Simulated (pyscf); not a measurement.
Optimised with ωB97X-D3(BJ)/def2-SVP in PySCF.

### Question
For the elementary gas-phase step `[OH][AlH][O][SiH3]` + `[H][H]` → `[OH][AlH2]` + `[OH][SiH3]` (singlet surface; Al–O, H–H broken, Al–H, H–O formed), what barrier and reaction energy does r²SCAN/def2-TZVP give, measured from the separated reactants?

### Answer
ΔE‡ = 26.3 kcal/mol, ΔE = +36.8 kcal/mol. ωB97M-D3(BJ)/def2-TZVP gives 29.1 kcal/mol and +35.0 kcal/mol. Zero-point energy shifts the barrier by +2.5 kcal/mol. It is a four-centre exchange, with an imaginary mode of 1265i cm⁻¹. On the product side the descent ends in an adduct with a Al–O contact (not fully relaxed), 22.3 kcal/mol under the separated species and 14.6 kcal/mol under the saddle at ωB97X-D3(BJ)/def2-TZVP. At r²SCAN the saddle lies under the separated products, which points to a path from their complex (located at ωB97X-D3(BJ) alone), and parting the products costs more than the saddle. What is counted as broken (Al–O) persists as a longer contact in the product adduct; parting that adduct is a step of its own. At the saddle there is also a short Al–H contact that neither side keeps. One saddle was located; it need not be the lowest between these sides.
